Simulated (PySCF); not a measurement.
A geometry optimisation on `C[c+]1cc1Cl`.

Method: PBE0-D3(BJ)/def2-SVP geometry optimisation, gas phase (PySCF 2.14.0). Start geometry: GFN2-xTB. The command runs a driver script over a list of jobs; the input below is this job's line of settings and its coordinates in Å.

Command:
```bash
OMP_NUM_THREADS=1 python probes_run.py task.json out
```

Input:
```
{"job": {"xc": "PBE0", "basis": "def2-SVP", "d3": "d3bj", "grid": 1, "shake": 0.01, "kind": "geom"}, "charge": 1, "multiplicity": 1}
C     -1.320930    -0.105510    -0.201770
C      0.065480    -0.055510     0.020900
C      1.247200    -0.711590     0.234820
C      1.304320     0.679050     0.183030
Cl     2.071310     2.075610     0.255790
H     -1.806060    -0.940700     0.269320
H     -1.502220    -0.193810    -1.283020
H     -1.806010     0.853890     0.096520
H      1.804730    -1.618580     0.390670
```

Output:
```
step   0  E = -614.07572836  max force = 0.067838
step   1  E = -614.07558069  max force = 0.040337
step   2  E = -614.08035027  max force = 0.022027
step   3  E = -614.08331922  max force = 0.006616
step   4  E = -614.08341641  max force = 0.002167
step   5  E = -614.08342878  max force = 0.000610
step   6  E = -614.08343261  max force = 0.000407
optimisation converged
```

Energies in Eh; «max force» is the largest Cartesian gradient component in Eh/bohr.

Problem. Give the first gradient maximum in eV/Å.

Solution. With 1 Eh/bohr = 51.422 eV/Å, 3.488 eV/Å.

Problem. How much energy does the optimisation release, in kcal/mol?

Solution. E(step 0) − E(last step) = 0.007704 Eh, which is 4.8 kcal/mol.

Summary of the converged run: final energy -614.08343 Eh after 6 steps.

Problem. Where do the atoms end?

Solution. 0.042 Å rms from the input after alignment:
```
atom  x, y, z in Å
C1    -1.2632   -0.4596   -0.2188
C2     0.0992   -0.0189    0.0402
C3     1.4155   -0.3139    0.3029
C4     1.0363    0.9899    0.1652
Cl5    1.4151    2.5825    0.1603
H6    -1.4672   -1.4279    0.2573
H7    -1.3624   -0.5938   -1.3122
H8    -1.9917    0.3027    0.0887
H9     2.1909   -1.0603    0.4932
```

Problem. Estimate the wall time. Hardware: one thread, Intel Xeon Platinum 8488C (x86_64), on a shared host. And the peak memory of the process?

Solution. About 14 s, with 0.40 GiB resident at the peak, the Python interpreter and its libraries included.
Labels such as C1 count atoms from 1, the log's own numbers from 0.
